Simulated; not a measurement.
1T (CdI2-type) TaS₂ was calculated with r²SCAN-D4 (PAW) in its undistorted three-atom cell. This cell can't hold the charge-density wave of the real crystal, which is insulating at low temperature, so the zero gaps below belong to the undistorted structure only.

Rigid layers of the crystal as relaxed at this level are moved apart or together:

```
run   k mesh  layer repeat (Å)  energy against free layers (meV/Å²)  gap on the mesh (eV)
---  -------  ----------------  -----------------------------------  --------------------
1    12×12×6               5.6                               -12.65                 0.000
2    12×12×6              5.75                               -16.34                 0.000
3    12×12×6               5.9                               -18.01                 0.000
4    12×12×6               6.1                               -18.24                 0.000
5    12×12×6               6.4                               -16.40                 0.000
6    12×12×6               6.9                               -11.87                 0.000
7    12×12×4               7.9                                -5.49                 0.000
8    12×12×4               9.9                                -1.44                 0.000
```

The lowest energy of these points lies at a layer repeat of 6.10 Å.

Spin–orbit coupling is not included.
